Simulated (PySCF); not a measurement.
What binds to formaldehyde, and how strongly

Gas-phase complexes of formaldehyde, each in one structure from a short search with a few starts, optimised by PBE0-D3(BJ)/def2-SVPD or PBE0-D3(BJ)/def2-TZVPD; other ways of binding may lie lower. Energies in kcal/mol, wB97M-D3(BJ)/def2-TZVPD, counterpoise-corrected (PySCF): interaction is complex less parts frozen as they stand in it, binding adds what it costs to deform them. Contacts are written partner···formaldehyde; electrostatic, Pauli and orbital are terms of the uncorrected same energy, whose rest is dispersion or correlation.

1 other partner is left out, for which the search missed the form known or expected to bind best.

Frequency runs check only 2 of the 6 structures; these show no clear imaginary mode. 1 further partner within 0.25 kcal/mol of a listed one is not ranked.

(1) Order these partners of formaldehyde by binding energy, strongest first: carbon disulfide, methylamine, methane, hydrogen chloride, BeF2, carbon monoxide.

Answers

(1) BeF2 (-19.2), hydrogen chloride (-5.3), methylamine (-3.9), carbon monoxide (-1.5), carbon disulfide (-1.2), methane (-0.8).
```json
{"partner": "BeF2", "contact": "Be···O", "distance (Å)": "1.73", "binding": "-19.2", "interaction": "-28.8", "electrostatic": "-42.6", "Pauli": "41.8", "orbital": "-27.5"}
{"partner": "hydrogen chloride", "contact": "H···O", "distance (Å)": "1.81", "binding": "-5.3", "interaction": "-5.6", "electrostatic": "-11.3", "Pauli": "13.7", "orbital": "-6.9"}
{"partner": "methylamine", "contact": "H···O", "distance (Å)": "2.29", "binding": "-3.9", "interaction": "-3.9", "electrostatic": "-6.2", "Pauli": "5.2", "orbital": "-1.8"}
{"partner": "carbon monoxide", "contact": "C···O", "distance (Å)": "3.06", "binding": "-1.5", "interaction": "-1.5", "electrostatic": "-2.0", "Pauli": "1.9", "orbital": "-0.6"}
{"partner": "carbon disulfide", "contact": "S···H", "distance (Å)": "2.94", "binding": "-1.2", "interaction": "-1.3", "electrostatic": "-1.6", "Pauli": "2.5", "orbital": "-0.9"}
{"partner": "methane", "contact": "C···C", "distance (Å)": "3.56", "binding": "-0.8", "interaction": "-0.8", "electrostatic": "-0.4", "Pauli": "0.5", "orbital": "-0.2"}
```

Timing: 9 timed runs behind this (inputs of 6 to 11 atoms) took 10 s to 5.4 min of wall time each (median 34 s), on one thread of various AMD EPYC, Arm Neoverse and Intel Xeon processors. The hosts were shared with other jobs, which can slow a run.
